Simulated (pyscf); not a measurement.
HB=NH + NH₃ -> H₂N–BH–NH₂, an addition across a multiple bond or ene-type step (singlet surface; H–N broken, B–N, H–N formed). Single points on ωB97X-D3(BJ)/def2-SVP structures (PySCF, gas phase). MP2 and CC: frozen core, UHF for open shells. ΔMP2 is the change of the MP2 total energy from the triple- to the quadruple-zeta basis. Energies in kJ/mol from the separated reactants.

Small-basis levels: PySCF, no dispersion term, spherical d functions. AM1 to PM7: differences of heats of formation from MOPAC. GFN2-xTB: tblite. Cost: rough CPU time at the saddle relative to B3LYP/6-31G*, from one job on a shared machine.

| level | barrier | reaction energy | cost |
|---|---|---|---|
| MP2/6-31G* | 22.5 | -223.3 | 0.1 |
| SVWN5/6-31G* | -81.4 | -286.9 | 0.9 |
| B3LYP/3-21G | -40.8 | -271.7 | 0.7 |
| B3LYP/LANL2DZ | -0.2 | -260.1 | 0.8 |
| B3LYP/6-31G* | 9.6 | -235.8 | 1 |
| B3LYP/6-311+G** | 26.3 | -223.1 | 2 |
| PBE/def2-SVP | -35.0 | -249.8 | 2 |
| B3LYP/def2-SVP | -1.1 | -241.4 | 1 |
| GFN2-xTB | 59.5 | -183.7 | – |
| PM3 | 84.9 | -164.2 | – |
| PM6 | 58.7 | -182.0 | – |
| PM7 | 148.1 | -123.0 | – |
| CCSD(T)/def2-TZVPP + ΔMP2(QZVPP) | 23.4 | -225.7 | – |

Against the last row the barrier runs from -104.8 (SVWN5/6-31G*) to +124.7 kJ/mol (PM7); MP2/6-31G* happens to lie closest here (0.9 kJ/mol apart). At SVWN5/6-31G*, B3LYP/3-21G, B3LYP/LANL2DZ, PBE/def2-SVP, B3LYP/def2-SVP this geometry lies under one side, so the entry may be no barrier of that level: it is a single point on another level's saddle. CCSD(T)/def2-TZVPP + ΔMP2(QZVPP) has limits of its own. On the reactant side the descent ends in an adduct with a B–N contact, 41.5 kJ/mol under the separated species and 54.5 kJ/mol under the saddle at ωB97X-D3(BJ)/def2-TZVP. On the product side the descent ends in another geometry of H₂N–BH–NH₂, not confirmed as a minimum by frequencies, 59.5 kJ/mol over the lowest minimum found and 195.9 kJ/mol under the saddle at ωB97X-D3(BJ). What is counted as formed (B–N) is already present as a longer contact in the reactant adduct; forming that adduct is a step of its own. At ωB97X-D3(BJ) the barrier from the zero used here is 13.0 kJ/mol. This is the saddle that the search found; another between the same sides may lie lower. The CCSD(T) − MP2 part came from the unnamed code, without density fitting, on the same reference.
